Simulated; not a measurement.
Program: an electronic-structure code.

input.yaml

```yaml
crystal:
  periodic: [false, false, false]
  atoms:
    - { symbol: B, position_ang: [0.03171, 0.071776, 0.042396] }
    - { symbol: H, position_ang: [0.314454, 0.696346, 1.060698] }
    - { symbol: H, position_ang: [0.867898, -0.031324, -0.850222] }
    - { symbol: F, position_ang: [-1.28297, 0.064756, -0.336359] }
    - { symbol: S, position_ang: [0.372671, -1.934887, 0.901722] }
    - { symbol: H, position_ang: [-0.235171, -2.689455, -0.059105] }
    - { symbol: H, position_ang: [-0.717191, -2.014412, 1.719169] }
basis:
  gaussian: { orbitals: def2-SVP }
hamiltonian:
  xc: pbe
  dispersion: d4
neb:
  order_check: false
  images: 0
  f_tol: 0.03
  max_iterations: 8
  initial_path: linear
  final_atoms:
    - { symbol: B, position_ang: [0.07452623, -0.53507775, -0.8810133] }
    - { symbol: H, position_ang: [-0.23624334, -0.09775159, 3.21556694] }
    - { symbol: H, position_ang: [0.94525722, 0.28706362, -1.08581307] }
    - { symbol: F, position_ang: [-1.17633484, -0.29221286, -1.27538709] }
    - { symbol: S, position_ang: [0.51429605, -2.07134269, -0.04611201] }
    - { symbol: H, position_ang: [-0.74157608, -2.60537998, -0.05648144] }
    - { symbol: H, position_ang: [-0.02852423, -0.52249874, 2.60753897] }
```

Command:

```bash
$ dft run input.yaml --threads 1 --pin off --max-ram 2048MiB --backend cpu --events-out ev --progress --plain --runs-dir out
```

What does the program answer?

The program refused the input.

```
Error: invalid value for `neb.images`: must be ≥ 1; got 0
```

Run time: the PBE-D4/def2-SVP path search behind this (7 atoms in its input) lasted 0.02 s of wall time on one thread of Arm Neoverse V1. The host was shared, and the program was a development build.
